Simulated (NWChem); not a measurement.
# CCSD/def2-SVP run of singlet BH2SO+

We compute a single-point energy of singlet BH2SO+. 

Program for the calculation: NWChem 7.3.0.

10 further runs of the same task are left out: 10 set aside as unsound or not needed.

### Step 1. The structure to begin with

The species is BH2SO+ (5 atoms), meant as a singlet with charge +1. As SMILES of the parent species, `O[B]S`. Geometry: relaxed at PBE0-D4/def2-TZVP. This is one conformer, not always the lowest. That shape belongs to the parent species and isn't relaxed for this state.

Bond lengths: O1–B2 1.334 Å, B2–S3 1.785 Å, O1–H4 0.966 Å, S3–H5 1.356 Å. Angles: O1–B2–S3 132.0°, B2–O1–H4 116.7°, B2–S3–H5 99.8°.

### Step 2. The energy at CCSD/def2-SVP

Input file nw.xyz:

```xyz
5

O     -1.294700    -0.054700    -0.435600
B     -0.454300     0.825600     0.109700
S      1.253800     0.694200     0.611100
H     -0.947100    -0.940000    -0.604700
H      1.492100    -0.598600     0.278200
```

Input file nw.nw:

```
start nw
memory 2200 mb
charge 1

geometry units angstrom noautosym nocenter noautoz
  load format xyz nw.xyz
end

basis spherical bse
  O library def2-SVP
  B library def2-SVP
  S library def2-SVP
  H library def2-SVP
end

scf
  thresh 1e-06
  maxiter 80
  noprint "final vectors analysis"
end

ccsd
  freeze core 7
  maxiter 60
end

task ccsd
```

Run with:

```
nwchem nw.nw > nw.out
```

Standard output:

```text
[...]
  functions       =    56
[...]
  wavefunction    = RHF
[...]
         Total SCF energy =   -497.759619844033
      One-electron energy =   -839.255125812614
      Two-electron energy =    260.645727689759
 Nuclear repulsion energy =     80.849778278823
        Time for solution =      2.4s
[...]
 Total MP2 energy:           -498.140688301212492
[...]
             energy      energy      error      ampl     ampl      Block
                                                time     time      time
[...]
 Total CCSD energy:           -498.166251912695543
[...]
```

Run time: 17 s. Hardware: 1 thread of Intel Xeon Platinum 8488C (Sapphire Rapids), shared host; peak memory 0.12 GiB.

### Step 3. What came out

Level: CCSD/def2-SVP, 7 core orbitals frozen.

| quantity | value |
| --- | --- |
| total energy | -498.16625 Eh |
| correlation energy (7 core orbitals frozen) | -406.6 mEh |
